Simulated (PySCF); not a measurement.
Löwdin shares of the frontier orbitals

Compound: benzyl fluoride, C7H7F.
Z-matrix (Å and degrees, GFN2-xTB geometry), rows numbered from 1:
```
F 
C   1  1.3711
C   2  1.5040  1  112.28
C   3  1.3902  2  119.01  1  -179.95
C   4  1.3823  3  120.23  2  -179.85
C   5  1.3859  4  120.10  3    -0.09
C   6  1.3833  5  119.81  4    -0.01
C   7  1.3847  6  120.21  5     0.10
H   2  1.0971  1  106.60  3  -121.76
H   2  1.0970  1  106.60  3   121.71
H   4  1.0808  3  119.60  2     0.13
H   5  1.0801  4  119.82  3   179.89
H   6  1.0799  5  120.05  4   179.96
H   7  1.0800  6  120.17  5  -179.93
H   8  1.0793  3  119.58  2    -0.05
```

Method: PySCF, TDDFT CAM-B3LYP/def2-SVPD, vertical, gas phase, core orbitals frozen in the response.

Frontier orbitals with the atoms that hold most of them (Löwdin shares over 4%, at most four atoms; ? is withheld):

```tsv
orbital	ε (eV)	atoms
LUMO+2	1.40	C2 21%, C4 12%, H11 10%, C5 8%
LUMO+1	0.83	C5 21%, C8 20%, C6 15%, C3 14%
LUMO	0.65	?
HOMO	-8.47	C6 23%, C3 22%, C4 11%, C7 11%
HOMO-1	-8.71	?
HOMO-2	-11.11	F1 18%, C2 16%, C3 14%, C7 8%
HOMO-3	-11.32	C8 13%, C5 13%, C7 13%, C4 12%
```

(1) Give the leading atoms of the HOMO-1.

(2) Give the leading atoms of the LUMO.

(3) How does S1 compare with the orbital gap of 9.12 eV?

Results:

(1) C8 (bonded to 2 C and H) 21%; C5 (bonded to 2 C and H) 21%; C4 (bonded to 2 C and H) 19%; C7 (bonded to 2 C and H) 19%.

(2) C4 (bonded to 2 C and H) 20%; C7 (bonded to 2 C and H) 20%; C3 (bonded to 3 C) 14%; C6 (bonded to 2 C and H) 13%.

(3) S1 is at 5.50 eV (f = 0.0020), 3.61 eV below the gap, made of HOMO→LUMO (30%), HOMO→LUMO+1 (26%), HOMO-1→LUMO (24%). 

Next come S2 at 6.17 eV (f 0.020), HOMO→LUMO (36%), HOMO→LUMO+1 (25%), HOMO-1→LUMO (23%); S3 at 7.11 eV (f 0.491), HOMO-1→LUMO+1 (58%), HOMO→LUMO (28%); S4 at 7.11 eV (f 0.047), HOMO→LUMO+2 (83%); S5 at 7.14 eV (f 0.693), HOMO-1→LUMO (50%), HOMO→LUMO+1 (45%).

Löwdin shares depend on the basis, the more so with diffuse functions.

The run took 32 s on an x86-64 server with one thread, on a shared host.

One conformer stands for the species.
